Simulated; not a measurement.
One composition, many first guesses: CH3O, drawn as [CH2]O. Multiplicity 2 throughout.

Start A:

```xyz
5

C     -0.4399     0.0241     0.1005
O      0.7808    -0.5699    -0.0442
H     -1.2711    -0.6355    -0.0372
H     -0.5432     1.0863    -0.0176
H      1.4733     0.0951    -0.0016
```
Charge 0, spin multiplicity 2.

Calculation: r2SCAN/def2-TZVP, unrestricted.

```json
[
 {"": "A", "start": "reference geometry (rough xTB geometry)", "first stationary point": "minimum", "final structure": "same bonds", "point group; torsions H3-C1-O2-H5 (°)": "C1; 176", "ΔE (kcal/mol)": "0.0"},
 {"": "B", "start": "flat 2D drawing taken as the geometry", "first stationary point": "first-order saddle (Cs; mode on H; against the end: another conformation, H–C–O–H torsions 0/180° against 21/176°)", "final structure": "same bonds", "point group; torsions H3-C1-O2-H5 (°)": "C1; 176", "ΔE (kcal/mol)": "0.0"},
 {"": "C", "start": "torsions set: H3-C1-O2-H5 = 120 deg", "first stationary point": "minimum", "final structure": "same bonds", "point group; torsions H3-C1-O2-H5 (°)": "C1; 176", "ΔE (kcal/mol)": "0.0"},
 {"": "D", "start": "torsions set: H3-C1-O2-H5 = 0 deg", "first stationary point": "minimum", "final structure": "same bonds", "point group; torsions H3-C1-O2-H5 (°)": "C1; -21", "ΔE (kcal/mol)": "0.0"},
 {"": "E", "start": "torsions set: H3-C1-O2-H5 = 180 deg", "first stationary point": "minimum", "final structure": "same bonds", "point group; torsions H3-C1-O2-H5 (°)": "C1; 176", "ΔE (kcal/mol)": "0.0"},
 {"": "F", "start": "torsions set: H3-C1-O2-H5 = 90 deg", "first stationary point": "minimum", "final structure": "same bonds", "point group; torsions H3-C1-O2-H5 (°)": "C1; -176", "ΔE (kcal/mol)": "0.0"},
 {"": "G", "start": "torsions set: H3-C1-O2-H5 = -60 deg", "first stationary point": "minimum", "final structure": "same bonds", "point group; torsions H3-C1-O2-H5 (°)": "C1; -21", "ΔE (kcal/mol)": "0.0"},
 {"": "H", "start": "torsions set: H3-C1-O2-H5 = 60 deg", "first stationary point": "minimum", "final structure": "same bonds", "point group; torsions H3-C1-O2-H5 (°)": "C1; 21", "ΔE (kcal/mol)": "0.0"}
]
```

A symmetric start tends to keep its symmetry and may stop on a saddle point; such points were followed down their imaginary modes. ΔE is the electronic energy of the final structure above the lowest one found. Bonds are judged by distance (1.2 times the sum of covalent radii, 1.32 for bridging hydrogen, 1.5 where pieces are held stiffly; atoms across a flat four-ring of two O, N, S or halogen bridges, and doubly bridged s-block atoms, are not joined). A few starts can't show that the lowest structure is among them.
